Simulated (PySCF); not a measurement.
## Vertical excitation energies

C₃H₇P.
Numbering: `[CH2:1]=[CH:2][PH:3][CH3:4]` (hydrogens: H5, H6 on C1; H7 on C2; H8 on P3; H9, H10, H11 on C4)

Geometry (PBE0-D3(BJ)/def2-SVP, Å), atoms numbered from 1 in this order:
```xyz
11
C3H7P angstrom
C      1.9840   -0.1771   -0.6430
C      1.0041   -0.3369    0.2513
P     -0.2680    0.8851    0.7033
C     -1.8040   -0.0169    0.1778
H      2.0541    0.7202   -1.2668
H      2.7601   -0.9366   -0.7815
H      0.9861   -1.2531    0.8576
H     -0.1219    1.7224   -0.4454
H     -1.7366   -0.4292   -0.8390
H     -2.6592    0.6727    0.2370
H     -1.9922   -0.8381    0.8857
```

Computed, not measured: PySCF, TDDFT CAM-B3LYP/def2-SVPD, vertical, gas phase, core orbitals frozen in the response.

Predict the UV-vis stick spectrum at this level.

```csv
state,E (eV),E (hartree),f,"main configurations (H = HOMO, L = LUMO)"
S1,5.67,0.2084,0.209,H→L (94%)
S2,6.25,0.2296,0.037,H→L+1 (86%)
S3,6.59,0.2423,0.0078,"H→L+2 (73%), H→L+4 (12%)"
S4,7.08,0.2601,0.036,"H→L+4 (52%), H→L+5 (14%)"
S5,7.24,0.2662,0.050,"H→L+3 (70%), H→L+5 (10%)"
S6,7.28,0.2674,0.096,"H-1→L (48%), H-2→L (21%), H→L+3 (9%)"
S7,7.64,0.2809,0.135,"H→L+5 (62%), H→L+4 (9%)"
S8,7.96,0.2924,0.141,"H-2→L (58%), H-1→L (29%)"
S9,8.10,0.2976,0.015,"H-1→L+1 (48%), H→L+6 (27%)"
S10,8.11,0.2981,0.025,"H-1→L+1 (32%), H→L+6 (31%), H-1→L+2 (11%)"
```

Triplets (Tamm–Dancoff): T1 3.97 eV, H→L (66%), H-1→L (21%); T2 5.27 eV, H→L+1 (43%), H→L+4 (31%); T3 5.38 eV, H-1→L (32%), H→L (19%), H→L+2 (14%); T4 6.21 eV, H→L+2 (31%), H-1→L (26%), H→L+4 (18%).

The lowest singlet comes at 219 nm (547 kJ/mol) in the ultraviolet; it is strong; its leading configuration is HOMO→LUMO (94%). The lowest level is also the most intense of those listed (f = 0.209). Löwdin shares by element: HOMO phosphorus 50%, carbon 39%; LUMO carbon 66%, phosphorus 12% (atoms not listed hold the other 21%). The oscillator strengths of these states sum to 0.752; summed over the whole spectrum of an exact calculation they would give the number of electrons, 40 (Thomas–Reiche–Kuhn). Of the 10 states listed, 9 reach f = 0.01 and none stays under 0.0005. Weighted by f, the mean energy of these states is 7.00 eV. All these states lie below the vertical ionisation energy of 8.73 eV (ΔSCF). Singlets were solved by full linear response, triplets in the Tamm–Dancoff approximation.

Hardware: one thread of an Arm Neoverse V2, no GPU, shared host with 96 logical CPUs at a one-minute load of 22. Cost: 17 s of wall time, 0.69 GiB resident at most.

One conformer stands for the species.
